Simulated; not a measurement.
Results of PBE (plane waves, PAW) for fcc Al.

A relaxed, unreconstructed slab of the (110) face has 12 atoms, two equal faces of 11.545 Å² each and an energy of -6448.6085 eV. A bulk cell of 2 atoms with the same orientation and in-plane k mesh has -1075.0068 eV. Energies are extrapolated to zero smearing.

Settings: plane-wave cutoff 500 eV, 14×20×1 k mesh (along the axes of the cell as run), Fermi–Dirac smearing 0.1 eV, scalar-relativistic PAW data made under PBE.

Worked out: γ = (E_slab − N E_bulk per atom)/2A = [-6448.6085 − 12 × (-1075.0068/2)]/(2 × 11.545) = 0.0620 eV/Å². With 16.022 J/m² per eV/Å² this is 0.99 J/m², or 0.72 eV per surface cell and face.
